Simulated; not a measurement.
**How the smallest direct gap on the k points sampled of Bi2OS2 (P4/nmm, No. 129; structure not from a measured cell) moves with the method**

No measured value is used here.

| level (code) | value (eV) |
|---|---|
| LDA | 0.92 |
| PBEsol | 0.94 |
| r²SCAN | 1.19 |
| HSE06+SOC | … |

**Question.** What belongs in the gaps?

**Answer.** 
- HSE06+SOC, value (eV): 0.65. This is found at a k point off the 6×6×2 mesh of the self-consistent run; on that mesh alone the smallest gap is 0.81 eV, so the value depends on which k points are sampled.

Computed values are for a static lattice. Spin–orbit coupling is included only where a level's name says +SOC; with heavier elements it mostly lowers gaps and can invert bands.  Values are at the PBEsol cell. Cutoffs and k meshes differ between the levels. The program's density-functional and Hartree–Fock values are scalar-relativistic unless marked +SOC, with PAW data made under PBE.
